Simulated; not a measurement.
One change: `C=C=C(C)OC` becomes `C=C=C(C)F`.

PBE0-D4/def2-TZVP geometries, multiplicity 1. Each molecule was computed in one conformer, which needn't be the lowest.

```json
{"property": "HOMO energy (PBE/def2-TZVPP) / eV", "`C=C=C(C)OC`": "-5.29"}
{"property": "HOMO–LUMO gap (B3LYP/def2-TZVPP) / eV", "`C=C=C(C)OC`": "6.27"}
{"property": "HOMO energy (PBE0/def2-TZVPP) / eV", "`C=C=C(C)OC`": "-6.49"}
{"property": "size of the dipole moment (B3LYP/def2-TZVPP) / D", "`C=C=C(C)OC`": "1.55"}
{"property": "size of the dipole moment (ωB97M-V/def2-TZVPP) / D", "`C=C=C(C)OC`": "1.54"}
{"property": "size of the dipole moment (PBE/def2-TZVPP) / D", "`C=C=C(C)OC`": "1.49"}
```

Q: What does the change do to each property? (An estimate is asked.)

A: The calculation gave: 
| property | `C=C=C(C)F` | shift |
| --- | --- | --- |
| HOMO energy (PBE/def2-TZVPP) / eV | -5.85 | -0.56 |
| HOMO–LUMO gap (B3LYP/def2-TZVPP) / eV | 6.30 | 0.03 |
| HOMO energy (PBE0/def2-TZVPP) / eV | -7.08 | -0.59 |
| size of the dipole moment (B3LYP/def2-TZVPP) / D | 1.72 | 0.17 |
| size of the dipole moment (ωB97M-V/def2-TZVPP) / D | 1.72 | 0.18 |
| size of the dipole moment (PBE/def2-TZVPP) / D | 1.59 | 0.10 |

Dipoles are sizes alone; their direction can turn.

B3LYP here is the variant with VWN-RPA as its local correlation; programs differ in this.

Positive LUMOs are unbound, so they and the gaps depend on the basis.

Wall times of runs on species here (10 to 14 atoms): PBE0-D4/def2-TZVPP single point (2 runs), 3.4 to 3.8 s each on 2 to 4 threads; PBE0-D4/def2-TZVP vibrational analysis, 2.9 min on 2 threads. They ran on Arm Neoverse V1 or Intel Xeon Platinum 8488C. The hosts were shared with other jobs. The program was a development build.
